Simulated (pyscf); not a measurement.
**Routes from CH₄ (SMILES C) + [H₃C–AlH]• (SMILES [CH3][AlH])**

Candidate steps break at most two bonds and form at most two. Each was searched with GFN2-xTB (tblite) first. Single points on ωB97X-D3(BJ)/def2-SVP structures (PySCF, gas phase). MP2 and CC: frozen core, UHF for open shells. ΔMP2 is the change of the MP2 total energy from the triple- to the quadruple-zeta basis. Energies: CCSD(T)/def2-TZVPP + ΔMP2(QZVPP), eV, from the separated reactants, doublet surface; ΔG‡ with ideal gas, 1 atm, RRHO with modes under 100 cm⁻¹ raised to 100, one conformer, R ln 2 for chiral ones without a mode under 150 cm⁻¹.

```tsv
products	type	ΔE‡	ΔE	ΔG‡ 298 K	ΔG‡ 900 K	ν‡ (cm⁻¹)
CH₃• + H₃C–AlH₂	hydrogen abstraction	1.05	+1.02	1.35	2.11	1224i
H₃C–AlH–CH₃ + H•	substitution at C	2.11	+1.15	2.34	3.08	1820i
```

Row 1: On the product side the descent ends in a bound adduct, 0.42 eV under the separated species and 0.37 eV under the saddle at ωB97X-D3(BJ)/def2-TZVP. 

Plain bond fissions and candidates not yet searched are not listed, and one of them may be faster. Each barrier is that of the saddle found; lower ones may exist. The CCSD(T) − MP2 part came from the unnamed code, without density fitting, on the same reference.
